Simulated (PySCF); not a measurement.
Compound: C₂H₃N₃.
SMILES with atom numbers: `[cH:1]1[cH:2][nH:3][n:4][n:5]1` (hydrogens: H6 on C1; H7 on C2; H8 on N3)

Computed with PySCF at PBE0/pcSseg-1, non-relativistic, on one gas-phase PBE0-D3(BJ)/def2-SVP geometry that isn't relaxed in the solvent. The solvent is an IEF-PCM continuum (Bondi radii, 1.10 Å for H, scaled by 1.2). Specific hydrogen bonds and non-electrostatic terms are outside this model.

```json
{"run": "gas", "E − E(gas) (kcal/mol)": "0.00", "HOMO (eV)": "-7.79", "HOMO–LUMO gap (eV)": "7.68", "dipole (D)": "4.51"}
{"run": "P", "E − E(gas) (kcal/mol)": "-8.78", "HOMO (eV)": "-7.77", "HOMO–LUMO gap (eV)": "7.66", "dipole (D)": "5.68"}
{"run": "Q", "E − E(gas) (kcal/mol)": "-7.60", "HOMO (eV)": "-7.77", "HOMO–LUMO gap (eV)": "7.66", "dipole (D)": "5.52"}
```

The runs were made in chloroform and tetrahydrofuran. Which run belongs to which solvent?

P = tetrahydrofuran, Q = chloroform. The dielectric constants are 4.711 (chloroform), 7.426 (tetrahydrofuran), and the energy falls further as ε rises. In this model the ground state sees the solvent through ε alone.

How constant is the ratio of the lowering to (ε − 1)/(2ε + 1)?

| solvent | (ε − 1)/(2ε + 1) | E − E(gas) (kcal/mol) | ratio (kcal/mol) | polarisation term (kcal/mol) |
| --- | --- | --- | --- | --- |
| chloroform | 0.356 | -7.60 | -21.3 | -8.92 |
| tetrahydrofuran | 0.405 | -8.78 | -21.6 | -10.55 |

The ratio changes by +1.5 % in size from chloroform to tetrahydrofuran. The polarisation term is half the interaction of the solute with the induced surface charges.

Run times: 3 timed runs behind this (PBE0/pcSseg-1 NMR shielding; inputs of 8 atoms) took 3.9 to 6.3 s of wall time each, on one thread of Arm Neoverse V2. The hosts were shared with other jobs, which can slow a run.
